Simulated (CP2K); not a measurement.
**CH6N2 (methylhydrazine) at revPBE-D3(BJ)/TZV2P-MOLOPT-PBE-GTH (core potential)**

What is the energy change on altering one bond length of CH6N2 (methylhydrazine) at revPBE-D3(BJ)/TZV2P-MOLOPT-PBE-GTH (core potential)? 

The calculation is run with CP2K 2026.2.

### 1 The structure to begin with

CH6N2 has 9 atoms, charge 0, and is taken as a singlet. SMILES: `CNN`. The coordinates come from a PBE0-D4/def2-TZVP relaxation. This is one conformer, not always the lowest.

Bond lengths: C1–N2 1.445 Å, N2–N3 1.412 Å, C1–H4 1.102 Å, C1–H5 1.093 Å, C1–H6 1.091 Å, N2–H7 1.015 Å, N3–H8 1.017 Å, N3–H9 1.011 Å. Some angles: C1–N2–N3 110.6°, C1–N2–H7 109.7°, N3–N2–H7 111.5°, N2–C1–H4 114.0°, N2–C1–H5 108.8°, N2–C1–H6 109.0°, N2–N3–H8 112.5°, N2–N3–H9 108.7°, H4–C1–H5 108.3°, H4–C1–H6 107.9°.

### 2 The energy at revPBE-D3(BJ)/TZV2P-MOLOPT-PBE-GTH (core potential)

molecule.xyz reads:

```xyz
9

C     -0.632300     0.772800    -0.416900
N      0.617000     0.174400    -0.007000
N      0.386900    -0.878100     0.905200
H     -1.339400     0.063700    -0.877000
H     -0.423200     1.566400    -1.138500
H     -1.118900     1.213000     0.454700
H      1.126500    -0.146800    -0.824300
H      0.164900    -1.755100     0.439600
H      1.218500    -1.010300     1.464200
```

run.inp reads:

```
&GLOBAL
    PROJECT_NAME run
    RUN_TYPE ENERGY
    PRINT_LEVEL MEDIUM
&END GLOBAL

&FORCE_EVAL
    METHOD QUICKSTEP
    &DFT
        BASIS_SET_FILE_NAME BASIS_MOLOPT_UZH
        POTENTIAL_FILE_NAME POTENTIAL_UZH
        &QS
            METHOD GPW
            EPS_DEFAULT 1.0E-10
        &END QS
        &MGRID
            CUTOFF 400
            REL_CUTOFF 50
            NGRIDS 4
        &END MGRID
        &POISSON
            PERIODIC NONE
            POISSON_SOLVER MULTIPOLE
        &END POISSON
        &SCF
            SCF_GUESS ATOMIC
            EPS_SCF 1.0E-06
            MAX_SCF 150
            ADDED_MOS 5
            &DIAGONALIZATION
                ALGORITHM STANDARD
            &END DIAGONALIZATION
            &MIXING
                METHOD BROYDEN_MIXING
                ALPHA 0.4
                NBUFFER 4
            &END MIXING
        &END SCF
        &XC
            &XC_FUNCTIONAL
                &PBE
                    PARAMETRIZATION REVPBE
                &END PBE
            &END XC_FUNCTIONAL
            &VDW_POTENTIAL
                POTENTIAL_TYPE PAIR_POTENTIAL
                &PAIR_POTENTIAL
                    TYPE DFTD3(BJ)
                    PARAMETER_FILE_NAME dftd3.dat
                    REFERENCE_FUNCTIONAL revPBE
                    R_CUTOFF 15
                &END PAIR_POTENTIAL
            &END VDW_POTENTIAL
        &END XC
        &PRINT
            &MOMENTS
                PERIODIC F
                REFERENCE COM
                MAX_MOMENT 1
            &END MOMENTS
            &MO ON
                ENERGIES T
                OCCUPATION_NUMBERS T
                NDIGITS 6
                &EACH
                    QS_SCF 0
                &END EACH
                ADD_LAST NUMERIC
            &END MO
            &HIRSHFELD OFF
            &END HIRSHFELD
        &END PRINT
    &END DFT
    &SUBSYS
        &CELL
            ABC 9.6 10.3 9.6
            PERIODIC NONE
        &END CELL
        &TOPOLOGY
            COORD_FILE_NAME molecule.xyz
            COORD_FILE_FORMAT XYZ
            &CENTER_COORDINATES
            &END CENTER_COORDINATES
        &END TOPOLOGY
        &KIND C
            BASIS_SET TZV2P-MOLOPT-PBE-GTH-q4
            POTENTIAL GTH-PBE-q4
        &END KIND
        &KIND N
            BASIS_SET TZV2P-MOLOPT-PBE-GTH-q5
            POTENTIAL GTH-PBE-q5
        &END KIND
        &KIND H
            BASIS_SET TZV2P-MOLOPT-PBE-GTH-q1
            POTENTIAL GTH-PBE-q1
        &END KIND
    &END SUBSYS
&END FORCE_EVAL
```

Started as:

```bash
OMP_NUM_THREADS=1 cp2k.psmp -i run.inp > run.out 2>&1
```

The log of the run:

```text
CP2K| version string:                                       CP2K version 2026.2
 CP2K| Input file name                                                   run.inp

 GLOBAL| Basis set file name                                    BASIS_MOLOPT_UZH
 GLOBAL| Potential file name                                       POTENTIAL_UZH
 GLOBAL| Coordinate file name                                       molecule.xyz
 GLOBAL| Method name                                                        CP2K
 GLOBAL| Project name                                                        run
 GLOBAL| Run type                                                         ENERGY
 GLOBAL| FFT library                                                       FFTW3
 GLOBAL| Diagonalization library                                       ScaLAPACK
 GLOBAL| Global print level                                               MEDIUM
 GLOBAL| Total number of message passing processes                             1
 GLOBAL| Number of threads for this process                                    1
 GLOBAL| CPU model name                                                  UNKNOWN

 CELL| Volume [angstrom^3]:                                           949.248000
 CELL| Vector a [angstrom]:       9.600     0.000     0.000   |a| =     9.600000
 CELL| Vector b [angstrom]:       0.000    10.300     0.000   |b| =    10.300000
 CELL| Vector c [angstrom]:       0.000     0.000     9.600   |c| =     9.600000
 CELL| Angle (b,c), alpha [degree]:                                    90.000000
 CELL| Angle (a,c), beta  [degree]:                                    90.000000
 CELL| Angle (a,b), gamma [degree]:                                    90.000000
 CELL| Numerically orthorhombic:                                             YES
 CELL| Periodicity                                                          NONE

 GENERATE|  Preliminary Number of Bonds generated:                             0
 GENERATE|  Achieved consistency in connectivity generation.

 PW_GRID| Information for grid number                                          1
 PW_GRID| Cutoff [a.u.]                                                     30.0
 PW_GRID| spherical cutoff:                                                   NO
 PW_GRID|   Bounds   1              0      49                Points:          50
 PW_GRID|   Bounds   2              0      49                Points:          50
 PW_GRID|   Bounds   3              0      49                Points:          50
 PW_GRID| Volume element (a.u.^3)  0.5125E-01     Volume (a.u.^3)      6405.8431
 PW_GRID| Grid span                                                    HALFSPACE

 DFT| Spin restricted Kohn-Sham (RKS) calculation                            RKS
 DFT| Multiplicity                                                             1
 DFT| Number of spin states                                                    1
 DFT| Charge                                                                   0
 DFT| Self-interaction correction (SIC)                                       NO
 DFT| Cutoffs: density                                              1.000000E-10
 DFT|          gradient                                             1.000000E-10
 DFT|          tau                                                  1.000000E-10
 DFT|          cutoff_smoothing_range                               0.000000E+00
 DFT| XC density smoothing                                                  NONE
 DFT| XC derivatives                                                          PW

 FUNCTIONAL| PBE:

 vdW POTENTIAL|                                                   Pair Potential
 vdW POTENTIAL|          DFT-D3 (Version 3.1)
 vdW POTENTIAL|          Potential Form: S. Grimme et al, JCP 132: 154104 (2010)
 vdW POTENTIAL|          BJ Damping: S. Grimme et al, JCC 32: 1456 (2011)
 vdW POTENTIAL|          Cutoff Radius [Bohr]:                             28.35
 vdW POTENTIAL|          s6 Scaling Factor:                               1.0000
 vdW POTENTIAL|          a1 Damping Factor:                               0.5238
 vdW POTENTIAL|          s8 Scaling Factor:                               2.3550
 vdW POTENTIAL|          a2 Damping Factor:                               3.5016
 vdW POTENTIAL|          Cutoff for CN calculation:                   0.1000E-05

 QS| Method:                                                                 GPW
 QS| Density plane wave grid type                        NON-SPHERICAL FULLSPACE
 QS| Number of grid levels:                                                    4
 QS| Density cutoff [a.u.]:                                                200.0
 QS| Multi grid cutoff [a.u.]: 1) grid level                               200.0
 QS|                           2) grid level                                66.7
 QS|                           3) grid level                                22.2
 QS|                           4) grid level                                 7.4
 QS| Grid level progression factor:                                          3.0
 QS| Relative density cutoff [a.u.]:                                        25.0
 QS| Interaction thresholds: eps_pgf_orb:                                1.0E-05
 QS|                         eps_filter_matrix:                          0.0E+00
 QS|                         eps_core_charge:                            1.0E-12
 QS|                         eps_rho_gspace:                             1.0E-10
 QS|                         eps_rho_rspace:                             1.0E-10
 QS|                         eps_gvg_rspace:                             1.0E-05
 QS|                         eps_ppl:                                    1.0E-02
[... 140 lines left out ...]
  Step     Update method      Time    Convergence         Total energy    Change
[... 1 line left out ...]
  Decoupling Energy:                                               0.0000032708
[... 1 line left out ...]
  Decoupling Energy:                                               0.0000121599
[... 1 line left out ...]
  Decoupling Energy:                                               0.0000423036
[... 1 line left out ...]
  Decoupling Energy:                                               0.0000849021
[... 1 line left out ...]
  Decoupling Energy:                                               0.0001042200
[... 1 line left out ...]
  Decoupling Energy:                                               0.0001253468
[... 1 line left out ...]
  Decoupling Energy:                                               0.0001424152
[... 1 line left out ...]
  Decoupling Energy:                                               0.0001491705
[... 1 line left out ...]
  Decoupling Energy:                                               0.0001509355
[... 1 line left out ...]
  Decoupling Energy:                                               0.0001510617
[... 1 line left out ...]
  Decoupling Energy:                                               0.0001510458
[... 1 line left out ...]
  Decoupling Energy:                                               0.0001510488
[... 1 line left out ...]
  Decoupling Energy:                                               0.0001510760
[... 1 line left out ...]
  Decoupling Energy:                                               0.0001511082
[... 1 line left out ...]
  Decoupling Energy:                                               0.0001511520
[... 1 line left out ...]
  Decoupling Energy:                                               0.0001511849
[... 1 line left out ...]
  Decoupling Energy:                                               0.0001512025
[... 1 line left out ...]
  Decoupling Energy:                                               0.0001512083
[... 1 line left out ...]
  Decoupling Energy:                                               0.0001512113
[... 1 line left out ...]
  Decoupling Energy:                                               0.0001512121
[... 1 line left out ...]
  Decoupling Energy:                                               0.0001512123
[... 1 line left out ...]
  Decoupling Energy:                                               0.0001512124
[... 2 lines left out ...]
  *** SCF run converged in    22 steps ***

  Electronic density on regular grids:        -20.0000000000        0.0000000000
  Core density on regular grids:               19.9999999988       -0.0000000012
  Total charge density on r-space grids:       -0.0000000011
  Total charge density g-space grids:          -0.0000000011

  Overlap energy of the core charge distribution:               0.00000112115967
  Self energy of the core charge distribution:                -71.46455800376678
  Core Hamiltonian energy:                                     22.02857596257508
  Hartree energy:                                              29.34753690858759
  Exchange-correlation energy:                                 -9.07054352946451
  Dispersion energy:                                           -0.01214728187905

  Total energy:                                               -29.17113482278802

 MO| EIGENVALUES AND OCCUPATION NUMBERS
 MO|
 MO|  Index      Eigenvalue [a.u.]        Eigenvalue [eV]             Occupation
 MO|      1              -0.882800             -24.022219               2.000000
 MO|      2              -0.709776             -19.313992               2.000000
 MO|      3              -0.577361             -15.710782               2.000000
[... 11 lines of this table left out ...]
 MO|     15               0.112986               3.074507               0.000000
 MO| Sum:                                                              20.000000
 MO| E(Fermi):           -0.185659 a.u.         -5.052032 eV
 MO| Band gap:            0.212304 a.u.          5.777076 eV

 !-----------------------------------------------------------------------------!
                     Mulliken Population Analysis

 #  Atom  Element  Kind  Atomic population                           Net charge
       1     C        1          3.729740                              0.270260
       2     N        2          5.078532                             -0.078532
       3     N        2          5.001623                             -0.001623
[... 5 lines of this table left out ...]
       9     H        3          1.016882                             -0.016882
 # Total charge                             20.000000                 -0.000000

 !-----------------------------------------------------------------------------!

 ELECTRIC/MAGNETIC MOMENTS
  Reference Point [Bohr]              9.43481197      9.88395820      9.05369014
  Charges
    Electronic=    -20.00000000    Core=    20.00000000    Total=     0.00000000
  Dipoles are based on the traditional operator.
  Dipole moment [Debye]
    X=  0.4860017E+00 Y= -0.1135284E+01 Z= -0.1266037E+01  Total=      1.7685919

 ENERGY| Total FORCE_EVAL ( QS ) energy [hartree]            -29.171134822788016

 MEMORY| Estimated peak process memory [MiB]                                1142

 -------------------------------------------------------------------------------
 ----                             MULTIGRID INFO                            ----
 -------------------------------------------------------------------------------
 count for grid        1:          31270          cutoff [a.u.]          200.00
 count for grid        2:          15987          cutoff [a.u.]           66.67
 count for grid        3:           7958          cutoff [a.u.]           22.22
 count for grid        4:           3882          cutoff [a.u.]            7.41
 total gridlevel count  :          59097

 -------------------------------------------------------------------------------
 -                                                                             -
 -                                T I M I N G                                  -
 -                                                                             -
 -------------------------------------------------------------------------------
 SUBROUTINE                       CALLS  ASD         SELF TIME        TOTAL TIME
                                MAXIMUM       AVERAGE  MAXIMUM  AVERAGE  MAXIMUM
 CP2K                                 1  1.0    0.085    0.085   26.192   26.192
 qs_energies                          1  2.0    0.000    0.000   25.657   25.657
 scf_env_do_scf                       1  3.0    0.000    0.000   25.201   25.201
 scf_env_do_scf_inner_loop           22  4.0    0.003    0.003   25.201   25.201
 qs_ks_update_qs_env                 22  5.0    0.000    0.000   19.507   19.507
 rebuild_ks_matrix                   22  6.0    0.000    0.000   19.505   19.505
 qs_ks_build_kohn_sham_matrix        22  7.0    0.003    0.003   19.505   19.505
 qs_vxc_create                       22  8.0    0.000    0.000   14.622   14.622
 xc_vxc_pw_create                    22  9.0    0.193    0.193   14.622   14.622
 fft_wrap_pw1pw2                    401 10.1    0.008    0.008   12.013   12.013
 fft_wrap_pw1pw2_200                266 11.4    0.087    0.087   11.560   11.560
 xc_rho_set_and_dset_create          22 10.0    0.135    0.135    9.331    9.331
 fft3d_s                            402 12.1    6.920    6.920    6.928    6.928
 xc_pw_derive                       132 11.0    0.002    0.002    6.673    6.673
 xc_functional_eval                  22 11.0    0.000    0.000    6.585    6.585
 -------------------------------------------------------------------------------

 -------------------------------------------------------------------------------
```

Run time: 27 s. Hardware: 1 thread of Arm Neoverse V2, shared host; peak memory 1.1 GiB.

(Part 1 of 2 ends here.)
